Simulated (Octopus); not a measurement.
# C2H3FO (acetyl fluoride) at PBE (scalar, in the pseudopotentials, sg15 potentials, pseudopotentials sg15, grid spacing 0.15 angstrom)

What is the vertical singlet–triplet gap of C2H3FO (acetyl fluoride) at PBE (scalar, in the pseudopotentials, sg15 potentials, pseudopotentials sg15, grid spacing 0.15 angstrom)? 

The results are computed with Octopus 16.4.

2 further runs of the same task are left out: 2 set aside as unsound or not needed.

## 1. Starting point

The species is C2H3FO (7 atoms), meant as a singlet with charge 0. As SMILES, `CC(=O)F`. The coordinates come from a PBE0-D4/def2-TZVP relaxation.

Bond lengths: C1–C2 1.488 Å, C2–O3 1.179 Å, C2–F4 1.351 Å, C1–H5 1.087 Å, C1–H6 1.092 Å, C1–H7 1.092 Å. Angles: C1–C2–O3 129.2°, C1–C2–F4 110.5°, O3–C2–F4 120.2°, C2–C1–H5 109.9°, C2–C1–H6 109.4°, C2–C1–H7 109.4°, H5–C1–H6 110.4°, H5–C1–H7 110.4°, H6–C1–H7 107.3°.

## 2. Energy and gradient at PBE (scalar, in the pseudopotentials, sg15 potentials, pseudopotentials sg15, grid spacing 0.15 angstrom)

File geometry.xyz:

```xyz
7

C      0.485310     0.015049     0.443641
C     -0.694890    -0.034351    -0.460579
O     -1.835410    -0.165691    -0.191769
F     -0.310690     0.097629    -1.749399
H      0.165320    -0.091901     1.476661
H      1.180650    -0.783141     0.176831
H      1.009710     0.962409     0.304611
```

Run with:

```bash
$ OMP_NUM_THREADS=1 octopus > gs.log
```

What it wrote:

```text
Version                : 16.4
************************** Calculation Mode **************************
Input: [CalculationMode = gs]
Input: [SpinComponents = unpolarized]
******************************* Space ********************************
Octopus will run in 3 dimension(s).
Octopus will treat the system as periodic in 0 dimension(s).
Input: [AllElectronType = no]
Input: [PseudopotentialSet = sg15]
Reading Coordinates from geometry.xyz
****************************** Species *******************************
  Species 'C'
    type             : pseudopotential
    file format      : UPF2
    valence charge   : 4.0
    atomic number    :   6
    form on file     : kleinman-bylander
    lmax             : 1
    llocal           : -1
    projectors per l : 2
    total projectors : 4
    application form : kleinman-bylander
    orbitals         :  0
    bound orbitals   :  0
  Species 'O'
    type             : pseudopotential
    file format      : UPF2
    valence charge   : 6.0
    atomic number    :   8
    form on file     : kleinman-bylander
    lmax             : 1
    llocal           : -1
    projectors per l : 2
    total projectors : 4
    application form : kleinman-bylander
    orbitals         :  0
    bound orbitals   :  0
  Species 'F'
    type             : pseudopotential
    file format      : UPF2
    valence charge   : 7.0
    atomic number    :   9
    form on file     : kleinman-bylander
    lmax             : 1
    llocal           : -1
    projectors per l : 2
    total projectors : 4
    application form : kleinman-bylander
    orbitals         :  0
    bound orbitals   :  0
  Species 'H'
    type             : pseudopotential
    file format      : UPF2
    valence charge   : 1.0
    atomic number    :   1
    form on file     : kleinman-bylander
    lmax             : 0
    llocal           : -1
    projectors per l : 2
    total projectors : 2
    application form : kleinman-bylander
    orbitals         :  0
    bound orbitals   :  0
***************************** Symmetries *****************************
Symmetry elements : (sigma)
Symmetry group    : Cs
Input: [CurvMethod = curv_affine]
Input: [DerivativesStencil = stencil_star]
Input: [SmearingFunction = semiconducting]
Input: [SymmetrizeDensity = no]
******************************* States *******************************
Total electronic charge  =       24.000
Number of states         =       12
States block-size        =        4
************************** Parallelization ***************************
Info: Octopus will run in *serial*
******************************** Grid ********************************
Simulation Box:
  Type = minimum
  Radius  [A] =   5.000
Main mesh:
  Spacing [A] = ( 0.150, 0.150, 0.150)    volume/point [A^3] =      0.00337
  # inner mesh =     289262
  # total mesh =     369174
  Grid Cutoff [eV] =  1671.245006    Grid Cutoff [Ry] =   122.834253
Input: [StatesPack = yes]
Input: [StatesOrthogonalization = cholesky_serial]
**************************** Theory Level ****************************
Input: [TheoryLevel = kohn_sham]
Exchange-correlation:
  Exchange
    Perdew, Burke & Ernzerhof (GGA)
  Correlation
    Perdew, Burke & Ernzerhof (GGA)
****************************** Hartree *******************************
Input: [DressedOrbitals = no]
The chosen Poisson solver is 'interpolating scaling functions'
Input: [FilterPotentials = filter_TS]
Info: Pseudopotential for C
  Radii for localized parts:
    local part     =  1.2 A
    non-local part =  1.1 A
    orbitals       =  0.0 A
Info: Pseudopotential for O
  Radii for localized parts:
    local part     =  1.2 A
    non-local part =  1.0 A
    orbitals       =  0.0 A
Info: Pseudopotential for F
  Radii for localized parts:
    local part     =  1.2 A
    non-local part =  1.1 A
    orbitals       =  0.0 A
Info: Pseudopotential for H
  Radii for localized parts:
    local part     =  1.0 A
    non-local part =  0.9 A
    orbitals       =  0.0 A
Input: [RelativisticCorrection = non_relativistic]
Input: [DFTULevel = dft_u_none]
Input: [MagneticConstrain = 0]
****************** Approximate memory requirements *******************
Mesh
  global  :       2.8 MiB
  local   :      11.3 MiB
  total   :      14.1 MiB
States
  real    :      33.8 MiB (par_kpoints + par_states + par_domains)
  complex :      67.6 MiB (par_kpoints + par_states + par_domains)
Info: Generating external potential
      done.
Input: [InteractionTiming = timing_exact]
Info: Octopus initialization completed.
Info: Starting calculation mode.
Info: Allocating ground state wave-functions
      Block       1 contains       4 states:       1 -       4
      Block       2 contains       4 states:       5 -       8
      Block       3 contains       4 states:       9 -      12
Info: Ground-state allocation done.
**************************** Eigensolver *****************************
Input: [Eigensolver = cg]
Input: [Preconditioner = pre_filter]
Input: [PreconditionerFilterFactor = 0.5000]
Input: [SubspaceDiagonalization = standard]
Input: [MixField = potential] (what to mix during SCF cycles)
Input: [MixingScheme = broyden]
Info: Mixing uses    4 steps and restarts after   20 steps.
Input: [LCAOStart = lcao_states]
Input: [LCAOScaleFactor = 1.000]
Input: [LCAOMaximumOrbitalRadius = 10.58 A]
** Warning:
**   The are no atomic orbitals available, cannot do LCAO.
Info: Unnormalized total charge =     23.998915
Info: Renormalized total charge =     24.000000
Info: Setting up Hamiltonian.
Orthogonalizing wavefunctions.
Info: Ground-state restart information will be written to 'restart/gs'.
Info: SCF using real wavefunctions.
Info: Starting SCF iteration.
*********************** SCF CYCLE ITER #    1 ************************
 etot  =  3.23041954E+03 abs_ev   =  2.97E+04 rel_ev   =  1.32E+01
 ediff =        1.19E+02 abs_dens =  4.29E+01 rel_dens =  1.79E+00
Converged eigenvectors: 0
#  State  Eigenvalue [eV]  Occupation    Error
      1        6.741327    2.000000   ( 2.7E+00)
      2       90.933202    2.000000   ( 4.9E+00)
      3       97.349951    2.000000   ( 5.2E+00)
      4       98.083117    2.000000   ( 5.2E+00)
      5       99.165915    2.000000   ( 5.2E+00)
      6      101.324633    2.000000   ( 5.2E+00)
      7      102.151867    2.000000   ( 5.2E+00)
      8      102.671735    2.000000   ( 5.3E+00)
      9      104.051334    2.000000   ( 5.2E+00)
     10      105.037267    2.000000   ( 5.2E+00)
     11      105.900388    2.000000   ( 5.2E+00)
     12      106.839064    2.000000   ( 5.2E+00)
                                                                     ^
*********************** SCF CYCLE ITER #    2 ************************
 etot  = -3.07981492E+03 abs_ev   =  3.72E+03 rel_ev   =  2.51E+00
 ediff =        2.32E+02 abs_dens =  4.47E+01 rel_dens =  1.86E+00
Converged eigenvectors: 0
#  State  Eigenvalue [eV]  Occupation    Error
      1      -90.998698    2.000000   ( 5.5E-01)
      2      -81.864402    2.000000   ( 9.3E-01)
      3      -69.911321    2.000000   ( 7.5E-01)
      4      -66.684825    2.000000   ( 8.6E-01)
      5      -64.504445    2.000000   ( 9.4E-01)
      6      -60.933009    2.000000   ( 9.1E-01)
      7      -59.245307    2.000000   ( 8.6E-01)
      8      -57.616758    2.000000   ( 9.4E-01)
      9      -50.624459    2.000000   ( 9.7E-01)
     10      -47.779636    2.000000   ( 9.4E-01)
     11      -45.955583    2.000000   ( 9.3E-01)
     12      -44.651677    2.000000   ( 9.3E-01)
                                                                     ^
[eigenvalue tables of the cycles between left out]
*********************** SCF CYCLE ITER #    3 ************************
 etot  = -2.58999069E+03 abs_ev   =  3.00E+02 rel_ev   =  2.54E-01
 ediff =        1.80E+01 abs_dens =  6.83E+00 rel_dens =  2.85E-01
*********************** SCF CYCLE ITER #    4 ************************
 etot  = -2.35163960E+03 abs_ev   =  1.74E+02 rel_ev   =  1.72E-01
 ediff =        8.76E+00 abs_dens =  1.68E+00 rel_dens =  7.02E-02
*********************** SCF CYCLE ITER #    5 ************************
 etot  = -2.00329828E+03 abs_ev   =  2.54E+02 rel_ev   =  3.37E-01
 ediff =        1.28E+01 abs_dens =  2.46E+00 rel_dens =  1.03E-01
*********************** SCF CYCLE ITER #    6 ************************
 etot  = -1.90209968E+03 abs_ev   =  6.90E+01 rel_ev   =  1.01E-01
 ediff =        3.72E+00 abs_dens =  6.06E-01 rel_dens =  2.52E-02
*********************** SCF CYCLE ITER #    7 ************************
 etot  = -1.45978620E+03 abs_ev   =  3.24E+02 rel_ev   =  8.97E-01
 ediff =        1.63E+01 abs_dens =  2.27E+00 rel_dens =  9.47E-02
*********************** SCF CYCLE ITER #    8 ************************
 etot  = -1.41444235E+03 abs_ev   =  1.66E+01 rel_ev   =  4.81E-02
 ediff =        1.67E+00 abs_dens =  5.84E-01 rel_dens =  2.43E-02
*********************** SCF CYCLE ITER #    9 ************************
 etot  = -1.43168172E+03 abs_ev   =  1.17E+01 rel_ev   =  3.30E-02
 ediff =        6.34E-01 abs_dens =  3.50E-01 rel_dens =  1.46E-02
*********************** SCF CYCLE ITER #   10 ************************
 etot  = -1.42232056E+03 abs_ev   =  1.07E+01 rel_ev   =  3.09E-02
 ediff =        3.44E-01 abs_dens =  2.35E-01 rel_dens =  9.80E-03
*********************** SCF CYCLE ITER #   11 ************************
 etot  = -1.43811921E+03 abs_ev   =  7.42E+00 rel_ev   =  2.10E-02
 ediff =        5.81E-01 abs_dens =  1.93E-01 rel_dens =  8.04E-03
*********************** SCF CYCLE ITER #   12 ************************
 etot  = -1.44742172E+03 abs_ev   =  4.50E+00 rel_ev   =  1.26E-02
 ediff =        3.42E-01 abs_dens =  2.15E-01 rel_dens =  8.96E-03
*********************** SCF CYCLE ITER #   13 ************************
 etot  = -1.44294736E+03 abs_ev   =  2.53E+00 rel_ev   =  7.14E-03
 ediff =        1.64E-01 abs_dens =  6.18E-02 rel_dens =  2.57E-03
*********************** SCF CYCLE ITER #   14 ************************
 etot  = -1.44355294E+03 abs_ev   =  2.12E-01 rel_ev   =  5.97E-04
 ediff =        2.23E-02 abs_dens =  3.33E-02 rel_dens =  1.39E-03
*********************** SCF CYCLE ITER #   15 ************************
 etot  = -1.44348859E+03 abs_ev   =  5.90E-03 rel_ev   =  1.66E-05
 ediff =        2.36E-03 abs_dens =  4.43E-03 rel_dens =  1.85E-04
*********************** SCF CYCLE ITER #   16 ************************
 etot  = -1.44348939E+03 abs_ev   =  4.10E-02 rel_ev   =  1.15E-04
 ediff =        2.94E-05 abs_dens =  5.19E-03 rel_dens =  2.16E-04
*********************** SCF CYCLE ITER #   17 ************************
 etot  = -1.44351578E+03 abs_ev   =  1.59E-02 rel_ev   =  4.48E-05
 ediff =        9.70E-04 abs_dens =  1.75E-03 rel_dens =  7.31E-05
*********************** SCF CYCLE ITER #   18 ************************
 etot  = -1.44349199E+03 abs_ev   =  2.51E-04 rel_ev   =  7.07E-07
 ediff =        8.74E-04 abs_dens =  8.72E-04 rel_dens =  3.63E-05
*********************** SCF CYCLE ITER #   19 ************************
 etot  = -1.44349767E+03 abs_ev   =  6.29E-03 rel_ev   =  1.77E-05
 ediff =        2.09E-04 abs_dens =  8.08E-04 rel_dens =  3.37E-05
*********************** SCF CYCLE ITER #   20 ************************
 etot  = -1.44350136E+03 abs_ev   =  1.87E-03 rel_ev   =  5.27E-06
 ediff =        1.36E-04 abs_dens =  1.51E-04 rel_dens =  6.30E-06
*********************** SCF CYCLE ITER #   21 ************************
 etot  = -1.44350172E+03 abs_ev   =  8.21E-04 rel_ev   =  2.31E-06
 ediff =        1.34E-05 abs_dens =  1.35E-04 rel_dens =  5.64E-06
*********************** SCF CYCLE ITER #   22 ************************
 etot  = -1.44350117E+03 abs_ev   =  3.45E-04 rel_ev   =  9.73E-07
 ediff =        2.06E-05 abs_dens =  4.80E-05 rel_dens =  2.00E-06
*********************** SCF CYCLE ITER #   23 ************************
 etot  = -1.44350088E+03 abs_ev   =  2.22E-04 rel_ev   =  6.25E-07
 ediff =        1.03E-05 abs_dens =  1.38E-05 rel_dens =  5.75E-07
Converged eigenvectors: 0
#  State  Eigenvalue [eV]  Occupation    Error
      1      -31.299454    2.000000   ( 3.1E-07)
      2      -27.036066    2.000000   ( 1.1E-06)
      3      -19.376760    2.000000   ( 1.9E-07)
      4      -15.189649    2.000000   ( 3.6E-07)
      5      -12.801303    2.000000   ( 5.2E-07)
      6      -12.589837    2.000000   ( 5.4E-07)
      7      -12.035667    2.000000   ( 1.1E-06)
      8      -10.671337    2.000000   ( 1.0E-06)
      9      -10.489856    2.000000   ( 3.8E-07)
     10       -9.464066    2.000000   ( 1.0E-06)
     11       -9.191923    2.000000   ( 1.0E-06)
     12       -7.346021    2.000000   ( 1.8E-06)
                                                                     ^
*********************** SCF CYCLE ITER #   24 ************************
 etot  = -1.44350061E+03 abs_ev   =  2.07E-04 rel_ev   =  5.83E-07
 ediff =        1.01E-05 abs_dens =  9.74E-06 rel_dens =  4.06E-07
Converged eigenvectors: 0
#  State  Eigenvalue [eV]  Occupation    Error
      1      -31.299427    2.000000   ( 2.0E-07)
      2      -27.036066    2.000000   ( 9.4E-07)
      3      -19.376754    2.000000   ( 2.2E-07)
      4      -15.189631    2.000000   ( 3.7E-07)
      5      -12.801295    2.000000   ( 6.1E-07)
      6      -12.589823    2.000000   ( 4.8E-07)
      7      -12.035666    2.000000   ( 5.3E-07)
      8      -10.671338    2.000000   ( 5.5E-07)
      9      -10.489847    2.000000   ( 4.2E-07)
     10       -9.464049    2.000000   ( 9.1E-07)
     11       -9.191916    2.000000   ( 7.9E-07)
     12       -7.346023    2.000000   ( 1.6E-06)
                                                                     ^
Info: SCF converged in   24 iterations
** Warning:
**   Some of the states are not fully converged!
Info: Number of matrix-vector products:       4624
Octopus emitted 2 warnings.
```

Wall time 71 s (1 thread of Arm Neoverse V2, shared host); peak memory 0.25 GiB.

(Continued in part 2 of 2.)
